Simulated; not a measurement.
`N#CCOCF` + CH₃OH → `N#CCCO` + `OCF`  (formal exchange of groups at a C–O bond)

Computed with an electronic-structure code on PBE0-D4/def2-TZVP structures; ΔE is electronic, products minus reactants. CBS: MP2 limit from def2 TZ/QZ plus the TZ coupled-cluster correction, frozen cores. This one scheme is used for every species. Functionals use def2-TZVPP. Each species was taken in one conformer, which may not be the lowest.

```tsv
level	ΔE (eV)
ωB97M-V	-0.72
r2SCAN	-0.72
```

(1) What does CCSD(T)/CBS give? (Estimate.)

Largest T1 diagnostic among the species: 0.013.

## Answers

(1) The calculation gave: -0.74 eV. The listed levels differ from it by 0.02, 0.02 eV.

In def2-TZVPP, CCSD(T) changes the Hartree–Fock value by −0.04 eV (the triples alone add +0.00 eV) and MP2 changes it by −0.10 eV.

CCSD(T)/CBS has its own doubt, a few kJ/mol and more with outer-core shells, so smaller differences from it don't rank the levels.

Wall times of runs on species here: PBE0-D4/def2-TZVP vibrational analysis (3 runs), 24 to 87 s each. They ran on 2 threads (processor not recorded). Development build of the program.
